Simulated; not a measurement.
Born–Oppenheimer molecular dynamics of BH₇NP (10 atoms, charge 0, multiplicity 1). It starts at the highest image of a converged band. Of that band: Neighbouring images differ by up to 1.3 eV, so the band resolves the path poorly. A vibrational analysis at the climbing image gives one clearly imaginary mode, 1149i cm⁻¹: a first-order saddle point.

Theory: RKS PBE/6-31G*.

```yaml
ensemble: NVE (velocity Verlet)
time_step: 0.5 fs
steps_asked: 200
starting_velocities_drawn_for: 100 K
seed: 8949
```

Frames 0.5 fs apart, positions in Å, forces in eV/Å.

Velocities at 70.0 fs (Å/ps):

```
B -2.14 -12.20 12.50
N 2.34 -0.35 -5.81
H 7.23 -27.51 -7.15
H -14.22 32.80 -7.85
H 2.91 11.60 -2.58
H -13.38 -3.95 22.21
P -0.19 3.38 0.29
H -3.10 19.83 -29.01
H 8.52 5.73 -0.46
H 8.29 -6.59 -37.44
```

```xyz
10
Properties=species:S:1:pos:R:3:forces:R:3 time_fs=70.0 energy_less_start_eV=-0.424 T=511
B -0.057 0.261 0.395 -0.67 0.32 -0.36
N -0.070 -0.315 1.963 -4.15 2.74 0.78
H -0.191 -1.321 2.220 1.35 0.40 0.03
H 0.406 0.398 2.602 -0.11 -1.82 -0.33
H 0.963 0.043 -0.222 0.23 0.16 0.39
H -0.970 -0.411 -0.075 -0.02 0.42 -0.21
P -0.401 2.373 0.227 0.32 -0.81 -0.35
H -1.624 2.944 0.745 -0.21 -0.74 0.11
H 0.307 3.027 1.283 0.42 -0.21 0.17
H -1.160 -0.017 2.119 2.82 -0.47 -0.23
10
Properties=species:S:1:pos:R:3:forces:R:3 time_fs=70.5 energy_less_start_eV=-0.405 T=492
B -0.059 0.255 0.401 -0.58 0.37 -0.52
N -0.069 -0.315 1.960 -3.99 2.43 0.91
H -0.186 -1.334 2.216 1.37 0.83 -0.03
H 0.398 0.413 2.597 -0.13 -1.96 -0.37
H 0.964 0.049 -0.223 0.14 0.14 0.43
H -0.976 -0.413 -0.064 0.01 0.41 -0.25
P -0.401 2.375 0.227 0.37 -0.82 -0.32
H -1.626 2.953 0.731 -0.20 -0.72 0.14
H 0.312 3.029 1.283 0.37 -0.22 0.14
H -1.153 -0.021 2.100 2.65 -0.46 -0.12
10
Properties=species:S:1:pos:R:3:forces:R:3 time_fs=71.0 energy_less_start_eV=-0.411 T=498
B -0.060 0.249 0.407 -0.48 0.44 -0.69
N -0.069 -0.314 1.957 -3.70 2.08 0.96
H -0.177 -1.345 2.212 1.36 1.17 -0.07
H 0.391 0.422 2.592 -0.10 -2.01 -0.36
H 0.967 0.055 -0.222 0.06 0.12 0.46
H -0.983 -0.413 -0.054 0.02 0.39 -0.29
P -0.401 2.376 0.228 0.43 -0.84 -0.29
H -1.628 2.960 0.717 -0.20 -0.70 0.17
H 0.318 3.031 1.283 0.31 -0.24 0.10
H -1.139 -0.026 2.080 2.31 -0.42 0.01
10
Properties=species:S:1:pos:R:3:forces:R:3 time_fs=71.5 energy_less_start_eV=-0.436 T=522
B -0.061 0.243 0.413 -0.37 0.53 -0.86
N -0.069 -0.314 1.955 -3.25 1.69 0.95
H -0.166 -1.354 2.209 1.33 1.42 -0.11
H 0.383 0.427 2.586 -0.03 -1.97 -0.30
H 0.969 0.062 -0.221 -0.03 0.10 0.49
H -0.990 -0.413 -0.044 0.04 0.37 -0.33
P -0.401 2.378 0.228 0.48 -0.85 -0.26
H -1.631 2.966 0.703 -0.19 -0.68 0.20
H 0.324 3.033 1.284 0.24 -0.26 0.06
H -1.119 -0.032 2.061 1.78 -0.34 0.15
10
Properties=species:S:1:pos:R:3:forces:R:3 time_fs=72.0 energy_less_start_eV=-0.469 T=552
B -0.063 0.238 0.419 -0.26 0.62 -1.03
N -0.070 -0.312 1.953 -2.58 1.25 0.86
H -0.151 -1.359 2.205 1.26 1.57 -0.13
H 0.375 0.427 2.579 0.09 -1.84 -0.19
H 0.971 0.069 -0.218 -0.10 0.07 0.51
H -0.996 -0.411 -0.036 0.05 0.34 -0.36
P -0.401 2.379 0.228 0.53 -0.87 -0.23
H -1.634 2.970 0.690 -0.17 -0.66 0.24
H 0.331 3.034 1.284 0.16 -0.28 0.01
H -1.096 -0.039 2.042 1.02 -0.21 0.31
10
Properties=species:S:1:pos:R:3:forces:R:3 time_fs=72.5 energy_less_start_eV=-0.492 T=573
B -0.064 0.232 0.424 -0.16 0.74 -1.20
N -0.072 -0.311 1.950 -1.67 0.75 0.70
H -0.133 -1.360 2.200 1.18 1.62 -0.14
H 0.367 0.422 2.572 0.25 -1.63 -0.02
H 0.973 0.076 -0.215 -0.16 0.04 0.52
H -1.003 -0.409 -0.028 0.05 0.31 -0.39
P -0.401 2.381 0.228 0.58 -0.88 -0.20
H -1.638 2.972 0.677 -0.16 -0.64 0.27
H 0.339 3.034 1.285 0.09 -0.29 -0.03
H -1.069 -0.046 2.024 -0.01 -0.02 0.48
10
Properties=species:S:1:pos:R:3:forces:R:3 time_fs=73.0 energy_less_start_eV=-0.490 T=571
B -0.066 0.227 0.430 -0.06 0.87 -1.36
N -0.074 -0.310 1.948 -0.55 0.20 0.49
H -0.112 -1.358 2.196 1.07 1.58 -0.14
H 0.360 0.414 2.565 0.43 -1.33 0.20
H 0.974 0.083 -0.210 -0.20 0.00 0.52
H -1.009 -0.406 -0.021 0.06 0.27 -0.42
P -0.401 2.382 0.228 0.63 -0.90 -0.17
H -1.642 2.973 0.665 -0.14 -0.62 0.30
H 0.346 3.034 1.286 0.01 -0.30 -0.06
H -1.043 -0.053 2.007 -1.26 0.23 0.64
10
Properties=species:S:1:pos:R:3:forces:R:3 time_fs=73.5 energy_less_start_eV=-0.458 T=541
B -0.067 0.221 0.434 0.02 1.00 -1.51
N -0.076 -0.308 1.946 0.66 -0.35 0.24
H -0.089 -1.351 2.191 0.95 1.45 -0.12
H 0.354 0.403 2.558 0.65 -0.95 0.46
H 0.975 0.090 -0.204 -0.22 -0.04 0.51
H -1.015 -0.403 -0.015 0.07 0.24 -0.44
P -0.401 2.383 0.228 0.67 -0.92 -0.16
H -1.646 2.972 0.654 -0.12 -0.59 0.33
H 0.354 3.032 1.286 -0.06 -0.31 -0.09
H -1.020 -0.060 1.991 -2.61 0.48 0.79
10
Properties=species:S:1:pos:R:3:forces:R:3 time_fs=74.0 energy_less_start_eV=-0.411 T=497
B -0.069 0.216 0.439 0.08 1.15 -1.65
N -0.077 -0.307 1.944 1.71 -0.82 -0.02
H -0.063 -1.341 2.185 0.81 1.21 -0.10
H 0.350 0.389 2.552 0.86 -0.52 0.74
H 0.976 0.097 -0.196 -0.23 -0.08 0.48
H -1.021 -0.399 -0.010 0.07 0.20 -0.45
P -0.400 2.384 0.228 0.70 -0.95 -0.15
H -1.651 2.970 0.644 -0.10 -0.56 0.36
H 0.361 3.030 1.286 -0.12 -0.32 -0.11
H -1.004 -0.066 1.978 -3.79 0.69 0.91
10
Properties=species:S:1:pos:R:3:forces:R:3 time_fs=74.5 energy_less_start_eV=-0.380 T=469
B -0.070 0.211 0.443 0.12 1.30 -1.77
N -0.079 -0.305 1.942 2.29 -1.07 -0.27
H -0.035 -1.329 2.180 0.67 0.87 -0.07
H 0.347 0.374 2.548 1.06 -0.08 1.02
H 0.976 0.104 -0.188 -0.21 -0.12 0.44
H -1.027 -0.394 -0.006 0.08 0.16 -0.47
P -0.400 2.385 0.228 0.72 -0.98 -0.15
H -1.656 2.967 0.634 -0.07 -0.54 0.39
H 0.368 3.028 1.286 -0.18 -0.31 -0.12
H -0.996 -0.070 1.966 -4.47 0.77 1.00
10
Properties=species:S:1:pos:R:3:forces:R:3 time_fs=75.0 energy_less_start_eV=-0.391 T=479
B -0.072 0.207 0.447 0.12 1.45 -1.85
N -0.080 -0.304 1.940 2.18 -1.02 -0.47
H -0.006 -1.314 2.174 0.53 0.44 -0.02
H 0.348 0.359 2.547 1.21 0.32 1.25
H 0.975 0.111 -0.178 -0.17 -0.16 0.39
H -1.033 -0.389 -0.003 0.09 0.13 -0.48
P -0.400 2.387 0.228 0.73 -1.01 -0.16
H -1.661 2.962 0.625 -0.05 -0.51 0.41
H 0.375 3.024 1.286 -0.23 -0.31 -0.13
H -0.999 -0.072 1.957 -4.42 0.68 1.06
10
Properties=species:S:1:pos:R:3:forces:R:3 time_fs=75.5 energy_less_start_eV=-0.441 T=526
B -0.073 0.203 0.451 0.11 1.60 -1.91
N -0.081 -0.303 1.938 1.44 -0.65 -0.57
H 0.024 -1.298 2.168 0.41 -0.06 0.02
H 0.351 0.344 2.548 1.27 0.63 1.38
H 0.975 0.117 -0.168 -0.12 -0.21 0.33
H -1.038 -0.384 -0.002 0.10 0.10 -0.49
P -0.399 2.388 0.228 0.73 -1.06 -0.18
H -1.666 2.956 0.618 -0.03 -0.48 0.43
H 0.381 3.020 1.286 -0.27 -0.29 -0.12
H -1.012 -0.072 1.951 -3.65 0.42 1.11
```

Of the whole run (100 fs, mean temperature of the second half 827 K): The conserved energy stayed within 0.54 meV per atom of its start (net change 0.043 meV per atom), so the integration is sound. The kinetic energy rose, since the run started high on the potential surface and went downhill. A run of 0.1 ps of so small a system gives no equilibrium averages. The orbitals stay closed-shell, which can raise the energy where a bond breaks towards radicals; this wasn't checked here.

The run took 6.4 min on 1 thread of Arm Neoverse V1 (shared host), peak memory 0.11 GiB.
